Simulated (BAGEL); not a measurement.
# HF/6-31G(d) (density fitting with cc-pvqz-jkfit, spherical functions) run of C4H9Cl (2-chlorobutane)

Aim: the energy change on altering one bond length of C4H9Cl (2-chlorobutane) at HF/6-31G* (density fitting with cc-pvqz-jkfit, spherical functions), from 2 runs. 

The calculation is run with BAGEL 1.2.2.

3 further runs of the same task are left out: 2 that didn't finish, 1 set aside as unsound or not needed.

**1. The system as given**

C4H9Cl: 14 atoms, total charge 0, spin state singlet. As SMILES, `CCC(C)Cl`. Geometry: relaxed at PBE0-D4/def2-TZVP. This is one conformer, not always the lowest.

Bond lengths: C1–C2 1.516 Å, C2–C3 1.515 Å, C3–C4 1.510 Å, C3–Cl5 1.805 Å, C1–H6 1.092 Å, C1–H7 1.091 Å, C1–H8 1.094 Å, C2–H9 1.097 Å, C2–H10 1.095 Å, C3–H11 1.093 Å, C4–H12 1.094 Å, C4–H13 1.092 Å, C4–H14 1.090 Å. Some angles: C1–C2–C3 114.5°, C2–C3–C4 113.1°, C2–C3–Cl5 110.0°, C4–C3–Cl5 108.9°, C1–C2–H9 109.7°, C1–C2–H10 110.5°, C3–C2–H9 106.6°, C3–C2–H10 108.6°, C2–C1–H6 110.9°, C2–C1–H7 111.1°.

**2. The energy at HF/6-31G(d) (density fitting with cc-pvqz-jkfit, spherical functions)**

Input file input.json:

```json
{ "bagel": [

{
  "title": "molecule",
  "basis": "6-31gs.json",
  "df_basis": "cc-pvqz-jkfit",
  "angstrom": "true",
  "geometry": [
    { "atom": "C", "xyz": [      -0.898350,       1.693310,       0.352980 ] },
    { "atom": "C", "xyz": [       0.152250,       0.603810,       0.447270 ] },
    { "atom": "C", "xyz": [      -0.121750,      -0.611390,      -0.415580 ] },
    { "atom": "C", "xyz": [       0.878330,      -1.723800,      -0.207410 ] },
    { "atom": "Cl", "xyz": [      -0.120760,      -0.144680,      -2.159400 ] },
    { "atom": "H", "xyz": [      -0.659980,       2.522130,       1.022450 ] },
    { "atom": "H", "xyz": [      -0.965140,       2.086800,      -0.662610 ] },
    { "atom": "H", "xyz": [      -1.885540,       1.313510,       0.630810 ] },
    { "atom": "H", "xyz": [       0.222130,       0.245090,       1.481460 ] },
    { "atom": "H", "xyz": [       1.139670,       0.999590,       0.188160 ] },
    { "atom": "H", "xyz": [      -1.136720,      -0.973550,      -0.235740 ] },
    { "atom": "H", "xyz": [       0.845260,      -2.056610,       0.834090 ] },
    { "atom": "H", "xyz": [       1.890510,      -1.377260,      -0.426300 ] },
    { "atom": "H", "xyz": [       0.660080,      -2.576950,      -0.850190 ] }
  ]
},

{
  "title": "hf"
},

{
  "title": "print",
  "file": "orbitals.molden",
  "orbitals": "true"
}

]}
```

The basis set 6-31G* is read from a file made from the Basis Set Exchange's data (not shown).

Started as:

```bash
$ BAGEL_NUM_THREADS=1 BAGEL input.json > input.out
```

Standard output:

```text
* using 1 threads per process

  ===============================================================
  ===============================================================

  *** Geometry ***

  { "atom" : "C", "xyz" : [     -1.697635,      3.199892,      0.667036 ] },
  { "atom" : "C", "xyz" : [      0.287711,      1.141036,      0.845218 ] },
  { "atom" : "C", "xyz" : [     -0.230074,     -1.155360,     -0.785332 ] },
  { "atom" : "C", "xyz" : [      1.659803,     -3.257510,     -0.391948 ] },
  { "atom" : "Cl", "xyz" : [     -0.228203,     -0.273406,     -4.080675 ] },
  { "atom" : "H", "xyz" : [     -1.247181,      4.766135,      1.932150 ] },
  { "atom" : "H", "xyz" : [     -1.823850,      3.943480,     -1.252151 ] },
  { "atom" : "H", "xyz" : [     -3.563154,      2.482174,      1.192058 ] },
  { "atom" : "H", "xyz" : [      0.419765,      0.463153,      2.799554 ] },
  { "atom" : "H", "xyz" : [      2.153664,      1.888951,      0.355571 ] },
  { "atom" : "H", "xyz" : [     -2.148089,     -1.839743,     -0.445484 ] },
  { "atom" : "H", "xyz" : [      1.597310,     -3.886430,      1.576202 ] },
  { "atom" : "H", "xyz" : [      3.572546,     -2.602644,     -0.805590 ] },
  { "atom" : "H", "xyz" : [      1.247370,     -4.869730,     -1.606626 ] },

  Number of auxiliary basis functions:     1031

  Since a DF basis is specified, we compute 2- and 3-index integrals:
    o Being stored without compression. Storage requirement is 0.070 GB

  Number of basis functions:       92
  Number of electrons      :       50

    * METHOD: MOLECULE                             1.33

  *** RHF ***

  === Nuclear Repulsion ===
   234.9782318530

      * DIIS with orbital gradients will be used.

  === RHF iteration (6-31gs.json) ===
      0       -616.07956552          0.01255885           0.29
      1       -616.18846987          0.00382600           0.28
      2       -616.19896366          0.00129105           0.29
      3       -616.20021463          0.00014550           0.28
      4       -616.20023783          0.00004872           0.29
      5       -616.20024115          0.00001334           0.29
      6       -616.20024144          0.00000418           0.29
      7       -616.20024148          0.00000133           0.29
      8       -616.20024148          0.00000043           0.28
      9       -616.20024148          0.00000013           0.28
     10       -616.20024148          0.00000004           0.27
     11       -616.20024148          0.00000001           0.28
     12       -616.20024148          0.00000000           0.27
    * SCF iteration converged.

    * Permanent dipole moment:
           (   -0.045969,     0.192196,    -0.927062) a.u.

    * METHOD: HF                                   4.18

    * METHOD: PRINT                                0.01

  ===============================================================
```

Wall time 5.7 s (1 thread of Arm Neoverse V2, shared host); peak memory 0.25 GiB.

**3. The distorted shape at the same level**

Input file input.json:

```json
{ "bagel" : [

{
  "title" : "molecule",
  "basis" : "6-31gs.json",
  "df_basis" : "cc-pvqz-jkfit",
  "angstrom" : true,
  "geometry" : [
    { "atom" : "C", "xyz" : [   -0.898647,    1.553285,    0.876171 ] },
    { "atom" : "C", "xyz" : [    0.151953,    0.463785,    0.970461 ] },
    { "atom" : "C", "xyz" : [   -0.122047,   -0.751415,    0.107611 ] },
    { "atom" : "C", "xyz" : [    0.878033,   -1.863825,    0.315781 ] },
    { "atom" : "Cl", "xyz" : [   -0.120760,   -0.144680,   -2.159400 ] },
    { "atom" : "H", "xyz" : [   -0.660277,    2.382105,    1.545641 ] },
    { "atom" : "H", "xyz" : [   -0.965437,    1.946775,   -0.139419 ] },
    { "atom" : "H", "xyz" : [   -1.885837,    1.173485,    1.154001 ] },
    { "atom" : "H", "xyz" : [    0.221833,    0.105065,    2.004651 ] },
    { "atom" : "H", "xyz" : [    1.139373,    0.859565,    0.711351 ] },
    { "atom" : "H", "xyz" : [   -1.137017,   -1.113575,    0.287451 ] },
    { "atom" : "H", "xyz" : [    0.844963,   -2.196635,    1.357281 ] },
    { "atom" : "H", "xyz" : [    1.890213,   -1.517285,    0.096891 ] },
    { "atom" : "H", "xyz" : [    0.659783,   -2.716975,   -0.326999 ] }
  ]
},
{ "title" : "hf" },
{ "title" : "print", "file" : "orbitals.molden", "orbitals" : true }

]}
```

The basis set 6-31G* is read from a file made from the Basis Set Exchange's data (not shown).

Started as:

```bash
$ BAGEL_NUM_THREADS=1 BAGEL input.json > input.out
```

Standard output:

```text
* using 1 threads per process

  ===============================================================
  ===============================================================

  *** Geometry ***

  { "atom" : "C", "xyz" : [     -1.698197,      2.935283,      1.655723 ] },
  { "atom" : "C", "xyz" : [      0.287150,      0.876427,      1.833906 ] },
  { "atom" : "C", "xyz" : [     -0.230635,     -1.419969,      0.203355 ] },
  { "atom" : "C", "xyz" : [      1.659242,     -3.522119,      0.596740 ] },
  { "atom" : "Cl", "xyz" : [     -0.228203,     -0.273406,     -4.080675 ] },
  { "atom" : "H", "xyz" : [     -1.247743,      4.501526,      2.920838 ] },
  { "atom" : "H", "xyz" : [     -1.824412,      3.678872,     -0.263464 ] },
  { "atom" : "H", "xyz" : [     -3.563715,      2.217565,      2.180746 ] },
  { "atom" : "H", "xyz" : [      0.419204,      0.198544,      3.788241 ] },
  { "atom" : "H", "xyz" : [      2.153103,      1.624342,      1.344259 ] },
  { "atom" : "H", "xyz" : [     -2.148651,     -2.104352,      0.543204 ] },
  { "atom" : "H", "xyz" : [      1.596749,     -4.151039,      2.564889 ] },
  { "atom" : "H", "xyz" : [      3.571985,     -2.867253,      0.183097 ] },
  { "atom" : "H", "xyz" : [      1.246809,     -5.134339,     -0.617939 ] },

  Number of auxiliary basis functions:     1031

  Since a DF basis is specified, we compute 2- and 3-index integrals:
    o Being stored without compression. Storage requirement is 0.070 GB

  Number of basis functions:       92
  Number of electrons      :       50

    * METHOD: MOLECULE                             1.37

  *** RHF ***

  === Nuclear Repulsion ===
   217.5109180277

      * DIIS with orbital gradients will be used.

  === RHF iteration (6-31gs.json) ===
      0       -616.00820078          0.01279236           0.28
      1       -616.13431177          0.00464162           0.27
      2       -616.15087826          0.00171434           0.28
      3       -616.15342288          0.00046360           0.28
      4       -616.15357429          0.00008993           0.28
      5       -616.15358751          0.00002499           0.28
      6       -616.15358847          0.00000913           0.28
      7       -616.15358861          0.00000338           0.29
      8       -616.15358864          0.00000104           0.28
      9       -616.15358864          0.00000037           0.27
     10       -616.15358864          0.00000013           0.27
     11       -616.15358864          0.00000005           0.28
     12       -616.15358864          0.00000002           0.27
     13       -616.15358864          0.00000001           0.27
    * SCF iteration converged.

    * Permanent dipole moment:
           (   -0.132352,     0.447966,    -2.060298) a.u.

    * METHOD: HF                                   4.38

    * METHOD: PRINT                                0.01

  ===============================================================
```

Run time: 6 s. Hardware: 1 thread of Arm Neoverse V2, shared host; peak memory 0.25 GiB.

**4. Results**

At HF/6-31G* (density fitting with cc-pvqz-jkfit, spherical functions):

```
                                                          quantity          value
                                         first shape: total energy  -616.20024 Eh
                                        first shape: dipole moment         2.41 D
                                          first shape: HOMO energy      -11.53 eV
                                          first shape: LUMO energy        5.48 eV
                                        first shape: HOMO–LUMO gap       17.01 eV
                                     distorted shape: total energy  -616.15359 Eh
                                    distorted shape: dipole moment         5.37 D
                                      distorted shape: HOMO energy      -10.91 eV
                                      distorted shape: LUMO energy        1.83 eV
                                    distorted shape: HOMO–LUMO gap       12.74 eV
energy change with the C3–Cl5 bond stretched from 1.805 to 2.347 Å       1.269 eV
```

**Reading.** With the C3–Cl5 bond stretched from 1.805 to 2.347 Å the energy rises by 1.27 eV (122 kJ/mol). The first shape isn't relaxed at this level, so the change isn't measured from a minimum.
